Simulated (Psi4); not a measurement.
# C3H6O (propionaldehyde): B3LYP/6-31G(d) (Cartesian functions), part 2 of 2

Psi4 1.11. The steps go on from the part before.

## 3. The doublet cation

c3h6o.xyz reads:

```xyz
10
C3H6O
C     -0.707700     0.551310     0.734520
C      0.009990    -0.611320     0.059310
C      0.904630    -0.138160    -1.046290
O      0.876860    -0.536860    -2.177460
H     -1.291210     0.203260     1.587990
H      0.002580     1.297550     1.100060
H     -1.389300     1.048470     0.041120
H     -0.687970    -1.346680    -0.344940
H      0.650120    -1.119310     0.792320
H      1.632020     0.651720    -0.746620
```

run_ase.py reads:

```python
import numpy as np
from ase.calculators.psi4 import Psi4
from ase.io import read

a = read('c3h6o.xyz')
calc = Psi4(atoms=a, method='b3lyp', basis='6-31G*', memory='2200MB', num_threads=1, charge=1, multiplicity=2, label='psi4-calc', reference='uks')
calc.psi4.set_options({'puream': False, 'e_convergence': 1e-09, 'd_convergence': 1e-08, 'scf_type': 'pk', 'dft_radial_points': 99, 'dft_spherical_points': 590, 'maxiter': 100})
a.calc = calc

print(f'energy: {a.get_potential_energy():.6f} eV')
```

The run is started by

```bash
$ python run_ase.py
```

psi4-calc.dat:

```text
=> Loading Basis Set <=

    Name: 6-31G*
    Role: ORBITAL
    Keyword: BASIS

         ---------------------------------------------------------
                                   SCF
                              UKS Reference
                        1 Threads,   2098 MiB Core
         ---------------------------------------------------------

  ==> Geometry <==

    Molecular point group: c1
    Full point group: C1

    Geometry (in Angstrom), charge = 1, multiplicity = 2:

       Center              X                  Y                   Z               Mass
    ------------   -----------------  -----------------  -----------------  -----------------
         C           -0.973303119853     0.727464029831     1.344577285738    12.000000000000
         C           -0.255613119853    -0.435165970169     0.669367285738    12.000000000000
         C            0.639026880147     0.037994029831    -0.436232714262    12.000000000000
         O            0.611256880147    -0.360705970169    -1.567402714262    15.994914619570
         H           -1.556813119853     0.379414029831     2.198047285738     1.007825032230
         H           -0.263023119853     1.473704029831     1.710117285738     1.007825032230
         H           -1.654903119853     1.224624029831     0.651177285738     1.007825032230
         H           -0.953573119853    -1.170525970169     0.265117285738     1.007825032230
         H            0.384516880147    -0.943155970169     1.402377285738     1.007825032230
         H            1.366416880147     0.827874029831    -0.136562714262     1.007825032230

  Running in c1 symmetry.

  Rotational constants: A =      0.87409  B =      0.14551  C =      0.14006 [cm^-1]
  Rotational constants: A =  26204.66728  B =   4362.35109  C =   4198.84120 [MHz]
  Nuclear repulsion =  117.065189229415580

  Charge       = 1
  Multiplicity = 2
  Electrons    = 31
  Nalpha       = 16
  Nbeta        = 15

  ==> Algorithm <==

  SCF Algorithm Type is PK.
  DIIS enabled.
  MOM disabled.
  Fractional occupation disabled.
  Guess Type is SAD.
  Energy threshold   = 1.00e-09
  Density threshold  = 1.00e-08
  Integral threshold = 1.00e-12

  ==> Primary Basis <==

  Basis Set: 6-31G*
    Blend: 6-31G*
    Number of shells: 36
    Number of basis functions: 72
    Number of Cartesian functions: 72
    Spherical Harmonics?: false
    Max angular momentum: 2

  ==> DFT Potential <==

   => LibXC <=

    Version 7.1.2

   => Composite Functional: B3LYP <=

    B3LYP Hyb-GGA Exchange-Correlation Functional

    Deriv               =              1
    GGA                 =           TRUE
    Meta                =          FALSE

    Exchange Hybrid     =           TRUE
    MP2 Hybrid          =          FALSE

   => Exchange Functionals <=

    0.0800   Slater exchange
    0.7200         Becke 88

   => Exact (HF) Exchange <=

    0.2000               HF

   => Correlation Functionals <=

    0.1900   Vosko, Wilk & Nusair (VWN5_RPA)
    0.8100   Lee, Yang & Parr

   => LibXC Density Thresholds  <==

    XC_HYB_GGA_XC_B3LYP:  1.00E-15

   => Molecular Quadrature <=

    Radial Scheme          =       TREUTLER
    Pruning Scheme         =           NONE
    Nuclear Scheme         =       TREUTLER

    Blocking Scheme        =         OCTREE
    BS radius alpha        =              1
    Pruning alpha          =              1
    Radial Points          =             99
    Spherical Points       =            590
    Total Points           =         547916
    Total Blocks           =           3907
    Max Points             =            256
    Max Functions          =             71
    Weights Tolerance      =       1.00E-15

  ==> Integral Setup <==

  Using in-core PK algorithm.
   Calculation information:
      Number of atoms:                  10
      Number of AO shells:              36
      Number of primitives:             84
      Number of atomic orbitals:        72
      Number of basis functions:        72

      Integral cutoff                 1.00e-12
      Number of threads:                 1

  Performing in-core PK
  Using 6909012 doubles for integral storage.
  We computed 212550 shell quartets total.
  Whereas there are 222111 unique shell quartets.

  ==> DiskJK: Disk-Based J/K Matrices <==

    J tasked:                  Yes
    K tasked:                  Yes
    wK tasked:                  No
    Memory [MiB]:              565
    Schwarz Cutoff:          1E-12

  Cached 100.0% of DFT collocation blocks in 0.984 [GiB].

  Minimum eigenvalue in the overlap matrix is 4.8891936419E-03.
  Reciprocal condition number of the overlap matrix is 7.0825338471E-04.
    Using symmetric orthogonalization.

  ==> Pre-Iterations <==

  SCF Guess: Superposition of Atomic Densities via on-the-fly atomic UHF (no occupation information).

   -------------------------
    Irrep   Nso     Nmo
   -------------------------
     A         72      72
   -------------------------
    Total      72      72
   -------------------------

  ==> Iterations <==

                        Total Energy        Delta E     RMS |[F,P]|

   @UKS iter SAD:  -192.53101054848605   -1.92531e+02   0.00000e+00
   @UKS iter   1:  -192.60885938575711   -7.78488e-02   8.11786e-03 ADIIS/DIIS
   @UKS iter   2:  -192.38929009494640    2.19569e-01   1.13565e-02 ADIIS/DIIS
   @UKS iter   3:  -192.75364521789260   -3.64355e-01   3.66345e-03 ADIIS/DIIS
   @UKS iter   4:  -192.78010272391188   -2.64575e-02   1.59946e-03 ADIIS/DIIS
   @UKS iter   5:  -192.78490482081693   -4.80210e-03   5.64536e-04 ADIIS/DIIS
   @UKS iter   6:  -192.78567749936661   -7.72679e-04   8.46210e-05 DIIS
   @UKS iter   7:  -192.78571160254680   -3.41032e-05   4.21404e-05 DIIS
   @UKS iter   8:  -192.78571995661247   -8.35407e-06   2.42486e-05 DIIS
   @UKS iter   9:  -192.78572281041320   -2.85380e-06   6.81188e-06 DIIS
   @UKS iter  10:  -192.78572316340993   -3.52997e-07   2.18487e-06 DIIS
   @UKS iter  11:  -192.78572320329289   -3.98830e-08   7.80984e-07 DIIS
   @UKS iter  12:  -192.78572320698675   -3.69386e-09   1.64657e-07 DIIS
   @UKS iter  13:  -192.78572320724527   -2.58524e-10   3.88321e-08 DIIS
   @UKS iter  14:  -192.78572320725604   -1.07718e-11   3.28736e-08 DIIS
   @UKS iter  15:  -192.78572320726090   -4.86011e-12   8.10802e-09 DIIS
  Energy and wave function converged.

  ==> Post-Iterations <==

   Electrons on quadrature grid:
      Nalpha   =   15.9999993814 ; deviation = -6.186e-07
      Nbeta    =   14.9999995320 ; deviation = -4.680e-07
      Ntotal   =   30.9999989135 ; deviation = -1.087e-06

   @Spin Contamination Metric:   6.382218106E-03
   @S^2 Expected:                7.500000000E-01
   @S^2 Observed:                7.563822181E-01
   @S   Expected:                5.000000000E-01
   @S   Observed:                5.000000000E-01

    Orbital Energies [Eh]
    ---------------------

    Alpha Occupied:

       1A    -19.556043     2A    -10.594884     3A    -10.460970
       4A    -10.395872     5A     -1.427073     6A     -1.052496
       7A     -0.910734     8A     -0.865409     9A     -0.799855
      10A     -0.758343    11A     -0.735847    12A     -0.675458
      13A     -0.637562    14A     -0.612221    15A     -0.581881
      16A     -0.574104

    Alpha Virtual:

      17A     -0.323725    18A     -0.120918    19A     -0.089619
      20A     -0.071491    21A     -0.049171    22A     -0.034595
      23A     -0.013347    24A     -0.006019    25A      0.028212
      26A      0.054617    27A      0.263454    28A      0.293679
      29A      0.325162    30A      0.334015    31A      0.358918
      32A      0.378807    33A      0.405325    34A      0.475950
      35A      0.497004    36A      0.554723    37A      0.587409
      38A      0.622153    39A      0.680424    40A      0.686455
      41A      0.697925    42A      0.713284    43A      0.747137
      44A      0.784705    45A      0.793631    46A      0.974020
      47A      1.114321    48A      1.148994    49A      1.206067
      50A      1.307652    51A      1.335579    52A      1.422534
      53A      1.469146    54A      1.528875    55A      1.598673
      56A      1.697207    57A      1.719428    58A      1.772623
      59A      1.878593    60A      1.939041    61A      2.059941
      62A      2.094917    63A      2.134398    64A      2.279779
      65A      2.319909    66A      2.352474    67A      2.564784
      68A      2.645261    69A      3.506217    70A      3.817259
      71A      3.991801    72A      4.206751

    Beta Occupied:

       1A    -19.535866     2A    -10.595714     3A    -10.458136
       4A    -10.395658     5A     -1.387387     6A     -1.039393
       7A     -0.897719     8A     -0.843219     9A     -0.771305
      10A     -0.734026    11A     -0.710364    12A     -0.667919
      13A     -0.615943    14A     -0.588731    15A     -0.573001

    Beta Virtual:

      16A     -0.462191    17A     -0.318725    18A     -0.110429
      19A     -0.086584    20A     -0.067719    21A     -0.046922
      22A     -0.032004    23A     -0.011430    24A     -0.001247
      25A      0.036693    26A      0.060482    27A      0.262022
      28A      0.301918    29A      0.331020    30A      0.343849
      31A      0.364783    32A      0.387869    33A      0.413308
      34A      0.479618    35A      0.502695    36A      0.567966
      37A      0.591903    38A      0.628673    39A      0.683560
      40A      0.691372    41A      0.704698    42A      0.719559
      43A      0.769708    44A      0.794974    45A      0.815324
      46A      0.976978    47A      1.119465    48A      1.158839
      49A      1.216823    50A      1.313607    51A      1.348339
      52A      1.445698    53A      1.499788    54A      1.548018
      55A      1.617552    56A      1.702094    57A      1.724771
      58A      1.787697    59A      1.885357    60A      1.945789
      61A      2.067892    62A      2.097387    63A      2.138012
      64A      2.286671    65A      2.326675    66A      2.358812
      67A      2.583294    68A      2.658974    69A      3.534569
      70A      3.819856    71A      3.992734    72A      4.210217

    Final Occupation by Irrep:
              A
    DOCC [    15 ]
    SOCC [     1 ]
    NA   [    16 ]
    NB   [    15 ]

  @UKS Final Energy:  -192.78572320726090

   => Energetics <=

    Nuclear Repulsion Energy =            117.0651892294155800
    One-Electron Energy =                -483.7160308153003143
    Two-Electron Energy =                 195.4701246003178881
    DFT Exchange-Correlation Energy =     -21.6050062216940582
    Empirical Dispersion Energy =           0.0000000000000000
    VV10 Nonlocal Energy =                  0.0000000000000000
    Total Energy =                       -192.7857232072609008

  UHF NO Occupations:
  HONO-2 :   14  A 1.9987842
  HONO-1 :   15  A 1.9987143
  HONO-0 :   16  A 1.0000000
  LUNO+0 :   17  A 0.0012857
  LUNO+1 :   18  A 0.0012158
  LUNO+2 :   19  A 0.0002962
  LUNO+3 :   20  A 0.0002683

Computation Completed

Properties will be evaluated at   0.000000,   0.000000,   0.000000 [a0]

Properties computed using the SCF density matrix

 Multipole Moments:

 ------------------------------------------------------------------------------------
     Multipole            Electronic (a.u.)      Nuclear  (a.u.)        Total (a.u.)
 ------------------------------------------------------------------------------------

 L = 1.  Multiply by 2.5417464519 to convert [e a0] to [Debye]
 Dipole X            :          2.9402091           -2.5070238            0.4331854
 Dipole Y            :         -1.4847118            1.6781504            0.1934387
 Dipole Z            :         -5.2011546            5.7019144            0.5007598
 Magnitude           :                                                    0.6898032

 ------------------------------------------------------------------------------------

	total time  =         20 seconds =       0.33 minutes
```

On the terminal:

```text
energy: -5245.966734 eV
```

Wall time 22 s (1 thread of Intel Xeon 6975P-C (Granite Rapids), shared host); peak memory 1.3 GiB.

## 4. Results

The summary covers parts 1 to 2.

At B3LYP/6-31G* (Cartesian functions):

| quantity | value |
| --- | --- |
| singlet C3H6O: total energy | -193.14295 Eh |
| singlet C3H6O: dipole moment | 2.70 D |
| singlet C3H6O: HOMO energy | -6.82 eV |
| singlet C3H6O: LUMO energy | -0.51 eV |
| singlet C3H6O: HOMO–LUMO gap | 6.30 eV |
| doublet cation: total energy | -192.78572 Eh |
| doublet cation: HOMO energy (highest over α and β) | -15.59 eV |
| doublet cation: LUMO energy (lowest over α and β) | -12.58 eV |
| doublet cation: ⟨S²⟩ | 0.756 |
| vertical ionisation energy (to the doublet cation) | 9.721 eV |

In words: Removing an electron at fixed nuclei costs 9.72 eV (224 kcal/mol). The negative HOMO energy of the first species, 6.82 eV, lies 2.91 eV below that difference. Mulliken charges (singlet C3H6O) run from -0.46 on C1 to +0.26 on C3.
